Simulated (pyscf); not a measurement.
trimethylaluminium (H₃C–Al(CH₃)–CH₃) + ammonia (NH₃) → methane (CH₄) + H₃C–Al(CH₃)–NH₂, a four-centre exchange (singlet surface; Al–C, H–N broken, C–H, Al–N formed). Optimised with ωB97X-D3(BJ)/def2-SVP in PySCF. Energies in eV from the separated reactants.

Small-basis levels: PySCF, no dispersion term, spherical d functions. 

Problem. In single points SVWN5/6-31G* puts the saddle at -0.57 eV and the reaction energy at -1.21 eV. Should these be trusted to within a few kcal/mol? Compare with ωB97M-D3(BJ)/def2-TZVP.

Solution. ωB97M-D3(BJ)/def2-TZVP gives ΔE‡ = 0.21 eV and ΔE = -1.10 eV. SVWN5/6-31G* lies 0.77 eV under it in the barrier and 0.11 eV under it in the reaction energy, so on this step it does not hold to within 0.13 eV. At SVWN5/6-31G* this geometry lies under one side, so its ΔE‡ may be no barrier of that level. ωB97M-D3(BJ)/def2-TZVP has limits of its own. On the reactant side the descent ends in an adduct with a Al–N contact (not fully relaxed), 1.20 eV under the separated species and 1.35 eV under the saddle at ωB97X-D3(BJ)/def2-TZVP. What is counted as formed (Al–N) is already present as a longer contact in the reactant adduct; forming that adduct is a step of its own. At the saddle there is also a short Al–H contact that neither side keeps. This is the saddle that the search found; another between the same sides may lie lower.
